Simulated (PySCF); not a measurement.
# C3H2F+ (SMILES Fc1c[cH+]1): levels of theory compared

Aim: a comparison of 3 runs (HF/6-31+G**, DF-CCSD(T)/6-31G**) of C3H2F+. 

The results are computed with PySCF 2.14.0.

## (1) Starting point

The species is C3H2F+ (6 atoms), typed as a singlet with charge +1. As SMILES, `Fc1c[cH+]1`. Geometry: relaxed at GFN2-xTB.

Bond lengths: F1–C2 1.251 Å, C2–C3 1.384 Å, C2–C4 1.384 Å, C3–C4 1.382 Å, C3–H5 1.077 Å, C4–H6 1.077 Å. Angles: F1–C2–C3 150.1°, F1–C2–C4 150.0°, C3–C2–C4 59.9°, C2–C3–C4 60.1°, C2–C4–C3 60.1°, C2–C3–H5 150.5°, C4–C3–H5 149.5°, C2–C4–H6 150.6°, C3–C4–H6 149.4°.

## (2) The energy at HF/6-31+G(d,p) (seminumerical exchange, spherical functions) (run 1)

calc.py reads:

```python
from pyscf import gto, scf
from pyscf import sgx

mol = gto.M(
    atom=[
    ('F', (-0.466690, -1.833010, 0.722760)),
    ('C', (-0.178030, -0.700530, 0.276220)),
    ('C', (0.660170, 0.122710, -0.455960)),
    ('C', (-0.464080, 0.648280, 0.152430)),
    ('H', (1.540110, 0.265140, -1.059800)),
    ('H', (-1.091470, 1.497420, 0.364360)),
],
    spin=0,
    verbose=3,
    max_memory=1860,
    charge=1,
    basis='6-31+g**',
)

mf = scf.RHF(mol)
mf = sgx.sgx_fit(mf, auxbasis='def2-universal-jfit')
mf.kernel()

etot = mf.e_tot
print('E(%s) = %.9f' % ('HF', etot))
dip = mf.dip_moment()
pop, q = mf.mulliken_pop()
```

Command:

```console
$ OMP_NUM_THREADS=1 python calc.py
```

What it wrote:

```text
converged SCF energy = -213.838981602907
E(HF) = -213.838981603

WARN: System has nonzero charge 1; the dipole moment is origin-dependent.
Location of origin: [0. 0. 0.]

Dipole moment(X, Y, Z, Debye):  0.31776,  1.24650, -0.49169
[... 89 lines left out ...]
charge of    5H =      0.31063
```

It took 17 s on 1 thread of Arm Neoverse V2, shared host; peak memory 0.15 GiB.

## (3) A single-point energy at DF-CCSD(T)/6-31G(d,p) (density fitting with cc-pvdz-jkfit, spherical functions) (run 2)

job.py reads:

```python
from pyscf import gto, cc

system = gto.M(
    atom='''
F     -0.881916    -3.463887     1.365818
C     -0.336428    -1.323810     0.521980
C      1.247540     0.231888    -0.861640
C     -0.876984     1.225072     0.288051
H      2.910386     0.501042    -2.002732
H     -2.062579     2.829714     0.688541
''',
    verbose=4,
    charge=1,
    max_memory=1860,
    unit='bohr',
    basis='6-31g**',
    symmetry=True,
)

hf = system.RHF()
hf = hf.density_fit(auxbasis='cc-pvdz-jkfit')
hf.kernel()

mycc = cc.CCSD(hf, frozen=4).density_fit()
mycc.kernel()
e_t = mycc.ccsd_t()
energy = mycc.e_tot + e_t
print('E = %.10f Eh' % energy)
hf.analyze()
```

Command:

```console
$ OMP_NUM_THREADS=1 python job.py
```

What it wrote:

```text
PySCF version 2.14.0

[... 112 lines left out ...]
MO #1   energy= -26.6192627193792  occ= 2
[... 12 lines left out ...]
MO #14  energy= -0.751568735700562 occ= 2
[... 12 lines left out ...]
MO #27  energy= 0.568014951055828  occ= 0
[... 12 lines left out ...]
MO #40  energy= 1.37292826837721   occ= 0
[... 12 lines left out ...]
MO #53  energy= 2.2272188800548    occ= 0
[... 12 lines left out ...]
MO #66  energy= 3.89777955035439   occ= 0
[... 76 lines left out ...]
WARN: System has nonzero charge 1; the dipole moment is origin-dependent.
Location of origin: [0. 0. 0.]

Dipole moment(X, Y, Z, Debye):  0.28622,  1.12253, -0.44283
```

It took 11 s on 1 thread of Arm Neoverse V2, shared host; peak memory 0.22 GiB.

## (4) A single-point energy at DF-CCSD(T)/6-31G(d,p) (density fitting with cc-pvdz-jkfit, Cartesian functions) (run 3)

run.py reads:

```python
from pyscf import gto, cc

mol = gto.Mole()
mol.atom = '''
F     -0.881916    -3.463887     1.365818
C     -0.336428    -1.323810     0.521980
C      1.247540     0.231888    -0.861640
C     -0.876984     1.225072     0.288051
H      2.910386     0.501042    -2.002732
H     -2.062579     2.829714     0.688541
'''
mol.cart = True
mol.max_memory = 1860
mol.verbose = 4
mol.charge = 1
mol.unit = 'bohr'
mol.symmetry = True
mol.basis = '6-31g**'
mol.spin = 0
mol.build()

calc0 = mol.RHF()
calc0 = calc0.density_fit(auxbasis='cc-pvdz-jkfit')
calc0.max_cycle = 65
calc0.init_guess = '1e'
calc0.kernel()

mycc = cc.CCSD(calc0, frozen=4).density_fit()
mycc.kernel()
e_t = mycc.ccsd_t()
e_tot = mycc.e_tot + e_t
print(f'total energy: {e_tot:.8f} hartree')
calc0.analyze()
```

Command:

```console
$ OMP_NUM_THREADS=1 python run.py
```

What it wrote:

```text
PySCF version 2.14.0

[... 125 lines left out ...]
DFT Exchange-Correlation Energy =      -26.004646902405625
[... 15 lines left out ...]
MO #14  energy= -0.7515257823915   occ= 2
[... 13 lines left out ...]
MO #28  energy= 0.58182971793546   occ= 0
[... 13 lines left out ...]
MO #42  energy= 1.46274950570667   occ= 0
[... 13 lines left out ...]
MO #56  energy= 2.34544041246347   occ= 0
[... 13 lines left out ...]
MO #70  energy= 5.60540787185464   occ= 0
[... 80 lines left out ...]
WARN: System has nonzero charge 1; the dipole moment is origin-dependent.
Location of origin: [0. 0. 0.]

Dipole moment(X, Y, Z, Debye):  0.28562,  1.12019, -0.44191
```

Run time: 13 s. Hardware: 1 thread of Arm Neoverse V2, shared host; peak memory 0.24 GiB.

## (5) Overview of the runs

```
run                                                                         level  integral approximation  symmetry  frozen core orbitals  energy (Eh)  HOMO energy (eV)  LUMO energy (eV)  HOMO–LUMO gap (eV)  wall time
  1                     HF/6-31+G** (seminumerical exchange, spherical functions)                     sgx        no                     –  -213.838982            -20.50             -3.91               16.59       17 s
  2  DF-CCSD(T)/6-31G** (density fitting with cc-pvdz-jkfit, spherical functions)           cc-pvdz-jkfit       yes                     4  -214.396315            -20.45             -3.51               16.95       11 s
  3  DF-CCSD(T)/6-31G** (density fitting with cc-pvdz-jkfit, Cartesian functions)           cc-pvdz-jkfit       yes                     4  -214.402850            -20.45             -3.50               16.95       13 s
```

## (6) What came out

| quantity | value |
| --- | --- |
| run 3: total energy | -214.40285 Eh |
| run 3: HOMO energy (Hartree–Fock orbitals) | -20.45 eV |
| run 3: LUMO energy (Hartree–Fock orbitals) | -3.50 eV |
| run 3: HOMO–LUMO gap (Hartree–Fock orbitals) | 16.95 eV |
| run 3: correlation energy (4 core orbitals frozen) | -566.4 mEh |
| run 3: (T) correction | -20.96 mEh |
| run 3: T1 diagnostic | 0.014 |

**Reading.** All runs together took 41 s, the longest 17 s.
